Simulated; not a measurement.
Born–Oppenheimer molecular dynamics of F2H2Si (5 atoms, charge 0, multiplicity 1). It goes on from the last frame of an earlier run, with new velocities.

The calculation used RKS PBE/def2-SVP.

| Quantity | Value |
| --- | --- |
| ensemble | NVT, Langevin thermostat |
| time step | 0.5 fs |
| steps asked | 250 |
| set temperature | 300 K |
| friction | 0.01 /fs |
| temperature schedule | 62 steps to 300 K, then 188 steps to 900 K |
| seed | 599007 |

First frame:

```xyz
5
Properties=species:S:1:pos:R:3
Si -0.022 -0.036 0.034
H -0.043 0.083 1.527
F 1.512 0.014 -0.545
F -0.739 1.313 -0.542
H -0.659 -1.206 -0.667
```

Question: What does the run give?

Answer: All steps were run.

- steps done: 250
- time covered: 125 fs
- mean temperature over the second half: 376 K
- spread of the potential energy over the second half: 8.9 meV per atom
- mean potential energy of the second half above the start: 18.2 meV per atom

The schedule's set-point averaged 701 K over the second half and the system 376 K, so it lags behind the ramp. A run of 0.12 ps of so small a system gives no equilibrium averages.

Question: What happens to the structure?

Answer: The same pairs are bonded in the first frame and the last. Pairs count as bonded within 1.25 times the sum of covalent radii (0.12 Å more for H–H). This is one draw of velocities; another would differ in detail.

Question: How do temperature and energy run in time?

Answer: 
```tsv
time (fs)	T (K)	potential energy less start (eV)
0.0	240	0.000
6.0	222	0.047
12.0	174	0.122
18.0	175	0.116
24.0	187	0.052
30.0	241	0.071
36.0	297	0.056
42.0	290	0.094
48.0	173	0.136
54.0	247	0.103
60.0	278	0.073
66.0	347	0.030
72.0	161	0.120
78.0	182	0.105
84.0	350	0.016
90.0	362	0.062
96.0	310	0.138
102.0	403	0.093
108.0	529	0.060
114.0	524	0.175
120.0	441	0.134
```

Run time: 3.6 min on 1 thread of Arm Neoverse V2, on a shared host, peak memory 0.09 GiB.
